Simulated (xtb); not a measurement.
**GFN-FF run of C5H5 (cyclopentadienyl)**

Aim: the energy change on altering one bond length of C5H5 (cyclopentadienyl) at GFN-FF, from 2 runs. 

Program for the calculation: xtb 6.7.1.

9 further runs of the same task are left out: 2 that didn't finish, 7 set aside as unsound or not needed.

### Step 1. The system as given

The species is C5H5 (10 atoms), meant as a doublet with charge 0. SMILES: `[CH]1C=CC=C1`. The shape is that of a GFN2-xTB optimisation.

Bond lengths: C1–C2 1.422 Å, C2–C3 1.363 Å, C3–C4 1.459 Å, C1–C5 1.414 Å, C4–C5 1.367 Å, C1–H6 1.075 Å, C2–H7 1.073 Å, C3–H8 1.074 Å, C4–H9 1.074 Å, C5–H10 1.073 Å. Some angles: C1–C2–C3 107.7°, C2–C1–C5 108.6°, C2–C3–C4 108.0°, C3–C4–C5 108.1°, C1–C5–C4 107.7°, C1–C2–H7 125.1°, C3–C2–H7 127.2°, C2–C1–H6 125.6°, C5–C1–H6 125.8°, C2–C3–H8 127.5°.

### Step 2. Energy and forces at GFN-FF

.CHRG reads:

```
0
```

.UHF reads:

```
1
```

input.xyz reads:

```xyz
10
C5H5
C      0.181500     0.464850    -1.070010
C      0.223560    -0.919150    -0.745020
C     -0.039380    -1.040570     0.586730
C     -0.255470     0.297990     1.126370
C     -0.116150     1.194700     0.103630
H      0.351920     0.884010    -2.045490
H      0.430180    -1.709820    -1.440690
H     -0.083620    -1.944630     1.165370
H     -0.481460     0.510610     2.154820
H     -0.211080     2.261990     0.164290
```

Command:

```
$ xtb --gfnff --grad --parallel 1 -- input.xyz > input.out 2> xtb.err
```

Standard output (excerpt; [...] marks lines left out):

```text
* xtb version 6.7.1
[...]
         ::                     SUMMARY                     ::
         :::::::::::::::::::::::::::::::::::::::::::::::::::::
         :: total energy              -1.905524559080 Eh    ::
         :: gradient norm              0.083067410201 Eh/a0 ::
         ::.................................................::
         :: bond energy               -2.042612739608 Eh    ::
         :: angle energy               0.005191555841 Eh    ::
         :: torsion energy             0.000000513122 Eh    ::
         :: repulsion energy           0.139614875498 Eh    ::
         :: electrostat energy        -0.003565731930 Eh    ::
         :: dispersion energy         -0.004492529441 Eh    ::
         :: HB energy                  0.000000000000 Eh    ::
         :: XB energy                  0.000000000000 Eh    ::
         :: bonded atm energy          0.000339497439 Eh    ::
         :: external energy            0.000000000000 Eh    ::
         :: add. restraining           0.000000000000 Eh    ::
         :: total charge               0.000000000000 e     ::
[...]
molecular dipole:
                 x           y           z       tot (Debye)
 q only:        0.001       0.000      -0.000       0.002
           -------------------------------------------------
          | TOTAL ENERGY               -1.905524559080 Eh   |
          | GRADIENT NORM               0.083067410201 Eh/α |
           -------------------------------------------------
########################################################################
[WARNING] Runtime exception occurred
-1- gfnff_setup: Could not read topology file.
########################################################################
[...]
```

Standard error:

```text
normal termination of xtb
```

Run time: 0.031 s. Hardware: 1 thread of Intel Xeon Platinum 8375C at 2.90GHz (Ice Lake), shared host.

### Step 3. The distorted shape, same level

.CHRG is that of step 2.

.UHF is that of step 2.

mol.xyz reads:

```xyz
10

C      0.13037500     0.33910500    -0.77737300
C      0.17243500    -1.04489500    -0.45238300
C     -0.09050500    -1.16631500     0.87936700
C     -0.30659500     0.17224500     1.41900700
C     -0.16727500     1.06895500     0.39626700
H      0.35192000     0.88401000    -2.04549000
H      0.37905500    -1.83556500    -1.14805300
H     -0.13474500    -2.07037500     1.45800700
H     -0.53258500     0.38486500     2.44745700
H     -0.26220500     2.13624500     0.45692700
```

Command:

```
$ xtb mol.xyz --gff --grad | tee out.txt
```

Standard output (excerpt; [...] marks lines left out):

```text
* xtb version 6.7.1
[...]
         ::                     SUMMARY                     ::
         :::::::::::::::::::::::::::::::::::::::::::::::::::::
         :: total energy              -1.851664471986 Eh    ::
         :: gradient norm              0.228523714704 Eh/a0 ::
         ::.................................................::
         :: bond energy               -1.979703304501 Eh    ::
         :: angle energy               0.004787236145 Eh    ::
         :: torsion energy             0.000000434130 Eh    ::
         :: repulsion energy           0.130945549628 Eh    ::
         :: electrostat energy        -0.003453703565 Eh    ::
         :: dispersion energy         -0.004536270456 Eh    ::
         :: HB energy                  0.000000000000 Eh    ::
         :: XB energy                  0.000000000000 Eh    ::
         :: bonded atm energy          0.000295586633 Eh    ::
         :: external energy            0.000000000000 Eh    ::
         :: add. restraining           0.000000000000 Eh    ::
         :: total charge               0.000000000000 e     ::
[...]
molecular dipole:
                 x           y           z       tot (Debye)
 q only:       -0.002      -0.007       0.016       0.044
           -------------------------------------------------
          | TOTAL ENERGY               -1.851664471986 Eh   |
          | GRADIENT NORM               0.228523714704 Eh/α |
           -------------------------------------------------
########################################################################
[WARNING] Runtime exception occurred
-1- gfnff_setup: Could not read topology file.
########################################################################
[...]
```

Standard error:

```text
normal termination of xtb
```

Wall time 0.03 s (1 thread of Intel Xeon Platinum 8375C at 2.90GHz (Ice Lake), shared host).

### Step 4. Results

At GFN-FF:

| quantity | value |
| --- | --- |
| first shape: steric energy (arbitrary zero) | -1.90552 Eh |
| first shape: dipole moment (from atomic charges) | 0.00 D |
| first shape: dispersion energy | -11.80 kJ/mol |
| first shape: largest force on an atom | 2.596 eV/Å |
| distorted shape: steric energy (arbitrary zero) | -1.85166 Eh |
| distorted shape: dipole moment (from atomic charges) | 0.04 D |
| distorted shape: dispersion energy | -11.91 kJ/mol |
| distorted shape: largest force on an atom | 8.455 eV/Å |
| energy change with the C1–H6 bond stretched from 1.075 to 1.398 Å | 1.466 eV |

In words: With the C1–H6 bond stretched from 1.075 to 1.398 Å the energy rises by 1.47 eV (141 kJ/mol). The first shape isn't relaxed at this level, so the change isn't measured from a minimum. The largest force (first shape) is 2.60 eV/Å: the shape isn't a stationary point for this species at this level.
